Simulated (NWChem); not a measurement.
# trifluoromethane (CHF₃); SMILES FC(F)F

```xyz
5

F      0.8805     0.8805    -0.1260
C      0.0000     0.0000     0.3340
F      0.3223    -1.2028    -0.1260
F     -1.2028     0.3223    -0.1260
H      0.0000     0.0000     1.4372
```
Atoms are numbered in this order, from 1.

Program: NWChem. Geometry optimised at PBE0/def2-SVP; all other runs use it. 

```json
[
 {"quantity": "vertical, lowest excitation, singlet (eV)", "level": "B3LYP/def2-SVPD, TDA", "value": "(withheld)"},
 {"quantity": "anisotropy (bohr³), static", "level": "B3LYP/def2-SVPD", "value": "(withheld)"},
 {"quantity": "dipole in solution (D) in n-hexane", "level": "PBE0/def2-SVP, SMD", "value": "(withheld)"},
 {"quantity": "vertical ionisation energy, ΔSCF (eV)", "level": "PBE/def2-SVP", "value": "13.44"},
 {"quantity": "dipole (D)", "level": "PBE0/def2-SVP", "value": "1.50"},
 {"quantity": "highest harmonic frequency (cm⁻¹)", "level": "PBE0/def2-SVP", "value": "3140"}
]
```

Q: Complete the blanks.

A: 
- vertical, lowest excitation, singlet (eV), value: 10.69
- anisotropy (bohr³), static, value: 1.0
- dipole in solution (D) in n-hexane, value: 1.64
